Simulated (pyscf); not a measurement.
CH₄ + H₃C–AlH–NH₂ → H₃C–Al(CH₃)–NH₂ + H₂ (four-centre exchange; singlet surface; C–H, Al–H broken, Al–C, H–H formed). PySCF, gas phase, ωB97X-D3(BJ)/def2-SVP geometries. Energies in kJ/mol from the separated reactants.

```tsv
level	barrier	reaction energy
ωB97X-D3(BJ)/def2-TZVP	158.4	+23.8
r²SCAN/def2-TZVP	140.6	+24.1
B3LYP-D3(BJ)/def2-TZVP	[?]	+28.1
M06-2X/def2-TZVP	158.7	+17.0
ωB97M-D3(BJ)/def2-TZVP	[?]	[?]
HF/def2-TZVP	239.2	+50.9
```

Fill in the missing entries.


- B3LYP-D3(BJ)/def2-TZVP, barrier: 160.7
- ωB97M-D3(BJ)/def2-TZVP, barrier: 163.1
- ωB97M-D3(BJ)/def2-TZVP, reaction energy: +27.4

The functionals in the table span 22.6 kJ/mol in this barrier, from r²SCAN to ωB97M-D3(BJ)/def2-TZVP. At the saddle there is also a short Al–H contact that neither side keeps. The same reactants have a lower exit, to H₃C–AlH–CH₃ + NH₃ (barrier +126.3 kJ/mol at ωB97M-D3(BJ)/def2-TZVP, against +163.1 kJ/mol here). One saddle was located; it need not be the lowest between these sides.
